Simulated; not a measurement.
Born–Oppenheimer molecular dynamics of ClH$_{4}$NSi (7 atoms, charge 0, multiplicity 1). It starts at the highest image of a converged band. Of that band: Neighbouring images differ by up to 1.3 eV, so the band resolves the path poorly. A vibrational analysis at the climbing image gives one clearly imaginary mode, 1342i cm⁻¹: a first-order saddle point.

Method: RKS PBE/def2-SVP.

```
ensemble                      : NVE (velocity Verlet)
time step                     : 0.5 fs
steps asked                   : 200
starting velocities drawn for : 300 K
seed                          : 9479
```

First frame:

```xyz
7
Properties=species:S:1:pos:R:3
Si 0.310 0.112 -0.272
N 0.928 -0.066 1.514
H 0.489 -0.583 2.297
H 1.500 0.711 1.867
H 1.719 -0.399 0.423
Cl -0.929 1.825 -0.433
H -0.659 -1.052 -0.232
```

(1) What does the run give?

(2) What happens to the structure?

(3) How do temperature and energy run in time?

## Answers

(1) All steps were run.

```
steps done                                               : 200
time covered                                             : 100 fs
mean temperature over the second half                    : 2009 K
spread of the potential energy over the second half      : 60.5 meV per atom
mean potential energy of the second half above the start : -157.9 meV per atom
```

The conserved energy stayed within 0.38 meV per atom of its start (net change 0.0016 meV per atom), so the integration is sound. The kinetic energy rose, since the run started high on the potential surface and went downhill. A run of 0.1 ps of so small a system gives no equilibrium averages. The orbitals stay closed-shell, which can raise the energy where a bond breaks towards radicals; this wasn't checked here.

(2) Between its relaxed ends the band would form N2–H5 and break Si1–H5. These pairs go: N2–H5 1.39 → 3.14 Å, Si1–H5 1.65 → 1.54 Å. In the last frame they stand as before the step (other bonds may differ from the relaxed reactants and products). It ends as one piece, ClH4NSi. Pairs count as bonded within 1.25 times the sum of covalent radii (0.12 Å more for H–H). Another seed would give other details.

(3) 
```json
{"time (fs)": "0", "T (K)": "300", "potential energy less start (eV)": "0.000", "conserved less start (meV/atom)": "0.00"}
{"time (fs)": "5", "T (K)": "203", "potential energy less start (eV)": "0.063", "conserved less start (meV/atom)": "0.08"}
{"time (fs)": "10", "T (K)": "581", "potential energy less start (eV)": "-0.181", "conserved less start (meV/atom)": "0.10"}
{"time (fs)": "15", "T (K)": "2137", "potential energy less start (eV)": "-1.187", "conserved less start (meV/atom)": "0.01"}
{"time (fs)": "20", "T (K)": "3505", "potential energy less start (eV)": "-2.073", "conserved less start (meV/atom)": "-0.25"}
{"time (fs)": "25", "T (K)": "2511", "potential energy less start (eV)": "-1.429", "conserved less start (meV/atom)": "-0.03"}
{"time (fs)": "30", "T (K)": "1706", "potential energy less start (eV)": "-0.909", "conserved less start (meV/atom)": "-0.04"}
{"time (fs)": "35", "T (K)": "997", "potential energy less start (eV)": "-0.448", "conserved less start (meV/atom)": "0.37"}
{"time (fs)": "40", "T (K)": "2198", "potential energy less start (eV)": "-1.228", "conserved less start (meV/atom)": "-0.13"}
{"time (fs)": "45", "T (K)": "2139", "potential energy less start (eV)": "-1.188", "conserved less start (meV/atom)": "0.07"}
{"time (fs)": "50", "T (K)": "2858", "potential energy less start (eV)": "-1.654", "conserved less start (meV/atom)": "-0.14"}
{"time (fs)": "55", "T (K)": "2188", "potential energy less start (eV)": "-1.219", "conserved less start (meV/atom)": "0.14"}
{"time (fs)": "60", "T (K)": "1526", "potential energy less start (eV)": "-0.792", "conserved less start (meV/atom)": "0.08"}
{"time (fs)": "65", "T (K)": "1277", "potential energy less start (eV)": "-0.631", "conserved less start (meV/atom)": "0.09"}
{"time (fs)": "70", "T (K)": "1485", "potential energy less start (eV)": "-0.765", "conserved less start (meV/atom)": "0.13"}
{"time (fs)": "75", "T (K)": "2602", "potential energy less start (eV)": "-1.489", "conserved less start (meV/atom)": "-0.08"}
{"time (fs)": "80", "T (K)": "2988", "potential energy less start (eV)": "-1.737", "conserved less start (meV/atom)": "0.00"}
{"time (fs)": "85", "T (K)": "2693", "potential energy less start (eV)": "-1.548", "conserved less start (meV/atom)": "-0.14"}
{"time (fs)": "90", "T (K)": "1559", "potential energy less start (eV)": "-0.814", "conserved less start (meV/atom)": "0.03"}
{"time (fs)": "95", "T (K)": "1171", "potential energy less start (eV)": "-0.563", "conserved less start (meV/atom)": "0.06"}
{"time (fs)": "100", "T (K)": "1831", "potential energy less start (eV)": "-0.990", "conserved less start (meV/atom)": "0.00"}
```

Run time: 5.3 min on 1 thread of Arm Neoverse V1 (shared host), peak memory 0.11 GiB.
